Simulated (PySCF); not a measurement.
**N2H3 (hydrazinyl radical): FCI/STO-3G**

Aim: the energy change on altering one bond length of N2H3 (hydrazinyl radical) at FCI/STO-3G, from 2 runs. 

The results are computed with PySCF 2.14.0.

7 further runs of the same task are left out: 7 set aside as unsound or not needed.

**1. The structure to begin with**

The species is N2H3 (5 atoms), meant as a doublet with charge 0. SMILES: `[NH]N`. The coordinates come from a PBE0-D4/def2-TZVP relaxation. This is one conformer, not always the lowest.

Bond lengths: N1–N2 1.338 Å, N1–H3 1.021 Å, N2–H4 1.008 Å, N2–H5 1.012 Å. Angles: N1–N2–H4 113.9°, N1–N2–H5 120.9°, N2–N1–H3 106.1°, H4–N2–H5 114.6°.

**2. A single-point energy at FCI/STO-3G**

calc.py

```python
from pyscf import gto, mcscf

molecule = gto.M(
    atom='''
N     -0.354513    -1.545890     0.858011
N     -0.243132     0.445238    -0.696270
H      1.435889    -1.797980     1.533078
H     -1.948213     1.119285    -1.209481
H      1.109950     1.779328    -0.485338
''',
    basis='sto-3g',
    charge=0,
    verbose=3,
    spin=1,
    unit='bohr',
    max_memory=1860,
)

calc0 = molecule.ROHF()
calc0.conv_tol = 1e-10
calc0.kernel()
if not calc0.converged:
    calc0 = calc0.newton().run(calc0.mo_coeff, calc0.mo_occ)

cas = mcscf.CASCI(calc0, calc0.mo_coeff.shape[-1] - 2, (molecule.nelec[0] - 2, molecule.nelec[1] - 2))  # full CI above the frozen core
cas.fix_spin_(ss=0.75)
cas.kernel()
etot = cas.e_tot
print('E = %.10f Eh' % etot)
```

The run is started by

```
OMP_NUM_THREADS=1 python calc.py
```

What it wrote:

```text
converged SCF energy = -109.142506631925
CASCI E = -109.250189372087  E(CI) = -43.2828983890072  S^2 = 0.7500000
E = -109.2501893721 Eh
```

Run time: 2.9 s. Hardware: 1 thread of Arm Neoverse V1, shared host; peak memory 0.15 GiB.

**3. The distorted shape**

mol.xyz

```xyz
5

N     -0.007171    -0.889377     0.508347
N      0.051769     0.164283    -0.314143
H      0.940269    -1.022777     0.865577
H     -1.030950     0.592300    -0.640030
H      0.767789     0.870253    -0.202523
```

run.py

```python
from pyscf import gto, mcscf

mol = gto.M(
    atom='mol.xyz',
    verbose=3,
    charge=0,
    max_memory=1860,
    basis='sto-3g',
    spin=1,
)

mf = mol.ROHF()
mf.conv_tol = 1e-10
mf.kernel()
if not mf.converged:
    mf = mf.newton().run(mf.mo_coeff, mf.mo_occ)

cas = mcscf.CASCI(mf, mf.mo_coeff.shape[-1] - 2, (mol.nelec[0] - 2, mol.nelec[1] - 2))  # full CI above the frozen core
cas.fix_spin_(ss=0.75)
cas.kernel()
etot = cas.e_tot
print('Final energy', etot)
```

The run is started by

```
OMP_NUM_THREADS=1 python run.py
```

What it wrote:

```text
converged SCF energy = -109.115294746537
CASCI E = -109.234845668138  E(CI) = -42.6877051703212  S^2 = 0.7500000
Final energy -109.23484566813846
```

It took 3.6 s on 1 thread of Arm Neoverse V1, shared host; peak memory 0.15 GiB.

**4. Summary of results**

Level: FCI/STO-3G, 2 core orbitals frozen.

| quantity | value |
| --- | --- |
| first shape: total energy | -109.25019 Eh |
| first shape: dipole moment (Hartree–Fock density) | 2.17 D |
| first shape: correlation energy (2 core orbitals frozen) | -107.7 mEh |
| distorted shape: total energy | -109.23485 Eh |
| distorted shape: dipole moment (Hartree–Fock density) | 2.18 D |
| distorted shape: correlation energy (2 core orbitals frozen) | -119.6 mEh |
| energy change with the N2–H4 bond stretched from 1.008 to 1.209 Å | 0.418 eV |

With the N2–H4 bond stretched from 1.008 to 1.209 Å the energy rises by 0.42 eV (9.6 kcal/mol). The first shape isn't relaxed at this level, so the change isn't measured from a minimum. The minimal basis adds a large error of its own. Mulliken charges (first shape) of the mean-field density run from -0.35 on N2 to +0.20 on H4; they depend strongly on the basis. Mulliken charges (distorted shape) of the mean-field density run from -0.30 on N2 to +0.18 on H5; they depend strongly on the basis.
